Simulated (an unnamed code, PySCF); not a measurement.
This unnamed-code input computes a B3LYP/def2-TZVPD energy:

Unnamed-code input:
```yaml
crystal:
  periodic: [false, false, false]
  atoms:
    - {symbol: C, position_ang: [0.00053452, 0.00126565, 0.33943617]}
    - {symbol: H, position_ang: [0.00225136, 0.00533085, 1.42969220]}
    - {symbol: F, position_ang: [0.00598628, 1.25541479, -0.13307438]}
    - {symbol: F, position_ang: [1.08434551, -0.63379114, -0.12772827]}
    - {symbol: F, position_ang: [-1.09093829, -0.62305973, -0.12434282]}
basis:
  gaussian:
    orbitals: def2-TZVPD
hamiltonian:
  xc: {name: B3LYP}
output: {forces: true}
```

### Question
Write an input for the same energy in PySCF and say what it gives.

### Answer

```python
from pyscf import gto, scf, dft

mol = gto.M(
    atom='''
    C     0.00053452    0.00126565    0.33943617
    H     0.00225136    0.00533085    1.42969220
    F     0.00598628    1.25541479   -0.13307438
    F     1.08434551   -0.63379114   -0.12772827
    F    -1.09093829   -0.62305973   -0.12434282
    ''',
    basis='def2-tzvpd',
    charge=0,
    spin=0,
    verbose=4,
)

mf = dft.RKS(mol, xc='b3lyp').density_fit(auxbasis='def2-universal-jkfit')
mf.grids.level = 3
mf.conv_tol = 1e-9
mf.max_cycle = 100
mf.max_memory = 1500
mf.kernel()
if not mf.converged:
    mf = mf.newton()
    mf.kernel(mf.make_rdm1())
mf.analyze()
```
It gives -338.39591 Eh, and the unnamed code -338.39587 Eh, a difference of 0.04 mEh, from the treatment of integrals and grids.
